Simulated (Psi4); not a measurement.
C2H6O, triplet, at the geometry of the source list (a higher spin typed on purpose: for a closed-shell molecule this is an excited state). Base run: CCSD(T)/STO-3G (Psi4 1.11).

Input for Psi4:
```
memory 2 GB

molecule mol {
0 3
C    -0.869300    0.226800    0.204600
C     0.390900   -0.354800   -0.427200
O     1.555500    0.358500   -0.078500
H    -1.741900   -0.324600   -0.133500
H    -0.980100    1.270700   -0.076700
H    -0.816500    0.162100    1.290600
H     0.493600   -1.413800   -0.145600
H     0.333900   -0.291700   -1.516100
H     1.633800    0.366700    0.882300
}

set {
  basis sto-3g
  reference uhf
}

energy('ccsd(t)')
print_variables()
```

The base run was repeated with changes; each row names its change, and settings that it needs were set with it.

```json
[
 {"change": "base", "ΔE vs base (mEh)": "0.000", "MP2 correlation (Eh)": "-0.12489", "basis functions": "21", "outcome": "converged"},
 {"change": "cc_type = df", "ΔE vs base (mEh)": "-", "MP2 correlation (Eh)": "-", "basis functions": "-", "outcome": "input refused"},
 {"change": "method = lccd", "ΔE vs base (mEh)": "-0.105", "MP2 correlation (Eh)": "-0.12489", "basis functions": "21", "outcome": "converged"},
 {"change": "method = cisd", "ΔE vs base (mEh)": "-", "MP2 correlation (Eh)": "-", "basis functions": "-", "outcome": "input refused"},
 {"change": "method = mp2", "ΔE vs base (mEh)": "48.974", "MP2 correlation (Eh)": "-0.12486", "basis functions": "21", "outcome": "converged"},
 {"change": "freeze_core = on", "ΔE vs base (mEh)": "0.914", "MP2 correlation (Eh)": "-0.12388", "basis functions": "21", "outcome": "converged"},
 {"change": "puream = off", "ΔE vs base (mEh)": "0.000", "MP2 correlation (Eh)": "-0.12489", "basis functions": "21", "outcome": "converged"},
 {"change": "method = ccsd", "ΔE vs base (mEh)": "1.363", "MP2 correlation (Eh)": "-0.12489", "basis functions": "21", "outcome": "converged"},
 {"change": "method = scs-mp2", "ΔE vs base (mEh)": "35.869", "MP2 correlation (Eh)": "-0.12489", "basis functions": "21", "outcome": "converged"},
 {"change": "method = mp3", "ΔE vs base (mEh)": "17.809", "MP2 correlation (Eh)": "-0.12486", "basis functions": "21", "outcome": "converged"}
]
```

Open shells are given as the SCF converged; they aren't shown to be the lowest states, and a large step between rows can be another state.

- cc_type = df: ended with `psi4.driver.p4util.exceptions.MissingMethodError: Method=ccsd(t) is not available for any derivative level under conditions CC_TYPE=DF, REFERENCE=UHF, FREEZE_CORE=FALSE, QC_MODULE=(auto). See https://psicode.org/psi4manual/master/introduction.html#ss-ccsd-prt-`
- method = cisd: ended with `psi4.driver.p4util.exceptions.MissingMethodError: Method=cisd is not available for any derivative level under conditions CI_TYPE=CONV, REFERENCE=UHF, FREEZE_CORE=FALSE, QC_MODULE=(auto). See https://psicode.org/psi4manual/master/introduction.html#ss-cisd. Or d`
